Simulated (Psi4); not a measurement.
**r2SCAN/cc-pVTZ run of CH3Al (SMILES C[Al])**

What is the vertical ionisation energy of CH3Al at r2SCAN/cc-pVTZ? 

Program for the calculation: Psi4 1.11.

2 further runs of the same task are left out: 2 that didn't finish.

### Step 1. The structure to begin with

CH3Al: 5 atoms, total charge 0, spin state singlet. As SMILES, `C[Al]`. The coordinates come from a PBE0-D4/def2-TZVP relaxation.

Bond lengths: C1–Al2 1.988 Å, C1–H3 1.098 Å, C1–H4 1.098 Å, C1–H5 1.098 Å. Angles: Al2–C1–H3 111.8°, Al2–C1–H4 111.8°, Al2–C1–H5 111.8°, H3–C1–H4 107.1°, H3–C1–H5 107.1°, H4–C1–H5 107.1°.

### Step 2. The energy at r2SCAN/cc-pVTZ

Contents of run.py:

```python
import psi4

psi4.set_memory(2200000000)
psi4.set_num_threads(1)
psi4.set_output_file('output.dat', False)

molecule = psi4.geometry("""
0 1
C
Al 1 1.988132
H 1 1.09803 2 111.78686
H 1 1.098035 3 107.05989 2 -122.7344
H 1 1.098033 3 107.06034 4 -114.53073
symmetry c1
no_reorient
no_com
""")

options = {'puream': True, 'e_convergence': 1e-09, 'd_convergence': 1e-08, 'scf_type': 'pk', 'dft_radial_points': 99, 'dft_spherical_points': 590}
psi4.set_options(options)

e_tot, wfn = psi4.energy("r2scan/cc-pVTZ", return_wfn=True)
print(f'total energy {e_tot:.8f} hartree = {e_tot * 27.211386:.5f} eV')
```

Run with:

```
$ python run.py
```

output.dat:

```text
[...]
  Running in c1 symmetry.
[...]
  Nuclear repulsion =   38.261471409279508
[...]
  Multiplicity = 1
[...]
  Nalpha       = 11
  Nbeta        = 11
[...]
    Number of basis functions: 106
[...]
   @RKS iter   1:  -281.88168044091390   -1.73835e-01   8.33114e-03 DIIS/ADIIS
[...]
   @RKS iter  11:  -282.26860070589527   -2.06342e-11   6.38987e-09 DIIS
[...]
    Orbital Energies [Eh]
    ---------------------
    Doubly Occupied:
       1A    -55.768098     2A     -9.996992     3A     -4.061769
       4A     -2.602293     5A     -2.602293     6A     -2.592664
       7A     -0.639945     8A     -0.358763     9A     -0.358762
      10A     -0.316158    11A     -0.176899
[...]
  @RKS Final Energy:  -282.26860070589527
   => Energetics <=
    Nuclear Repulsion Energy =             38.2614714092795083
    One-Electron Energy =                -466.0037535565232929
    Two-Electron Energy =                 170.5622334974662806
    DFT Exchange-Correlation Energy =     -25.0885520561177309
    Empirical Dispersion Energy =           0.0000000000000000
    VV10 Nonlocal Energy =                  0.0000000000000000
    Total Energy =                       -282.2686007058952669
[...]
 Multipole Moments:
 ------------------------------------------------------------------------------------
     Multipole            Electronic (a.u.)      Nuclear  (a.u.)        Total (a.u.)
 ------------------------------------------------------------------------------------
 L = 1.  Multiply by 2.5417464519 to convert [e a0] to [Debye]
 Dipole X            :         -0.0000084            0.0000075           -0.0000010
 Dipole Y            :          0.0000150           -0.0000115            0.0000035
 Dipole Z            :          4.9908803           -5.3419220           -0.3510417
 Magnitude           :                                                    0.3510417
[...]
```

Standard output:

```text
total energy -282.26860071 hartree = -7680.91985 eV
```

It took 50 s on 1 thread of Intel Xeon Platinum 8259CL at 2.50GHz (Skylake/Cascade Lake), shared host; peak memory 1.2 GiB.

### Step 3. The doublet cation: energy and gradient at U-r2SCAN/cc-pVTZ

Contents of job.in:

```
memory 2200 mb

molecule {
  1 2
  C
  Al 1 R2
  H 1 R3 2 A3
  H 1 R4 3 A4 2 D4
  H 1 R5 3 A5 4 D5

  R2 = 1.988132
  R3 = 1.09803
  A3 = 111.78686
  R4 = 1.098035
  A4 = 107.05989
  D4 = -122.7344
  R5 = 1.098033
  A5 = 107.06034
  D5 = -114.53073
  units angstrom
  symmetry c1
}

set {
  basis cc-pVTZ
  reference uks
  puream true
  e_convergence 1e-09
  d_convergence 1e-08
  scf_type pk
  dft_radial_points 99
  dft_spherical_points 590
  maxiter 100
}

e_tot = gradient("r2scan")
```

Run with:

```
$ psi4 -i job.in -o job.out -n 1
```

job.out:

```text
[...]
  Running in c1 symmetry.
[...]
  Nuclear repulsion =   38.261471409279508
[...]
  Multiplicity = 2
[...]
  Nalpha       = 11
  Nbeta        = 10
[...]
    Number of basis functions: 106
[...]
   @UKS iter   1:  -281.61671051226602    9.11353e-02   7.86749e-03 DIIS/ADIIS
[...]
   @UKS iter  12:  -281.99013220787447   -2.27942e-11   7.92852e-09 DIIS
[...]
   @S^2 Observed:                7.604645184E-01
[...]
    Orbital Energies [Eh]
    ---------------------
    Alpha Occupied:
       1A    -56.076025     2A    -10.250951     3A     -4.365325
       4A     -2.905223     5A     -2.905223     6A     -2.899248
       7A     -0.876672     8A     -0.582017     9A     -0.582016
      10A     -0.578419    11A     -0.456844
    Alpha Virtual:
      12A     -0.308187    13A     -0.308186    14A     -0.178107
      15A     -0.081486    16A     -0.080651    17A     -0.080650
      18A     -0.038641    19A     -0.038640    20A     -0.023561
      21A     -0.012937    22A     -0.012936    23A      0.044531
      24A      0.048607    25A      0.048608    26A      0.154412
[...]
  @UKS Final Energy:  -281.99013220787447
   => Energetics <=
    Nuclear Repulsion Energy =             38.2614714092795083
    One-Electron Energy =                -460.1308448243657949
    Two-Electron Energy =                 164.7310433379321637
    DFT Exchange-Correlation Energy =     -24.8518021307203050
    Empirical Dispersion Energy =           0.0000000000000000
    VV10 Nonlocal Energy =                  0.0000000000000000
    Total Energy =                       -281.9901322078744670
[...]
 Multipole Moments:
 ------------------------------------------------------------------------------------
     Multipole            Electronic (a.u.)      Nuclear  (a.u.)        Total (a.u.)
 ------------------------------------------------------------------------------------
 L = 1.  Multiply by 2.5417464519 to convert [e a0] to [Debye]
 Dipole X            :         -0.0000073            0.0000075            0.0000002
 Dipole Y            :          0.0000098           -0.0000115           -0.0000016
 Dipole Z            :          5.9660860           -5.3419220            0.6241640
 Magnitude           :                                                    0.6241640
[...]
  -Total Gradient:
     Atom            X                  Y                   Z
    ------   -----------------  -----------------  -----------------
       1       -0.000001299253     0.000002076484     0.013944082127
       2       -0.000000167238    -0.000000085652     0.009708947302
       3        0.000000422496    -0.000782444627    -0.007855970560
       4       -0.000674705423     0.000389972976    -0.007856652918
       5        0.000675869641     0.000390166269    -0.007856042723
[...]
```

It took 1.7 min on 1 thread of Intel Xeon Platinum 8259CL at 2.50GHz (Skylake/Cascade Lake), shared host; peak memory 1.2 GiB.

### Step 4. Results

At r2SCAN/cc-pVTZ:

| quantity | value |
| --- | --- |
| singlet CH3Al: total energy | -282.26860 Eh |
| singlet CH3Al: dipole moment | 0.89 D |
| singlet CH3Al: HOMO energy | -4.81 eV |
| singlet CH3Al: LUMO energy | -1.93 eV |
| singlet CH3Al: HOMO–LUMO gap | 2.88 eV |
| doublet cation: total energy | -281.99013 Eh |
| doublet cation: HOMO energy (highest over α and β) | -12.43 eV |
| doublet cation: LUMO energy (lowest over α and β) | -10.11 eV |
| doublet cation: ⟨S²⟩ | 0.760 |
| doublet cation: largest force on an atom | 0.717 eV/Å |
| vertical ionisation energy (to the doublet cation) | 7.578 eV |

**Reading.** The vertical ionisation energy comes to 7.58 eV (731 kJ/mol). The negative HOMO energy of the first species, 4.81 eV, lies 2.76 eV below that difference.
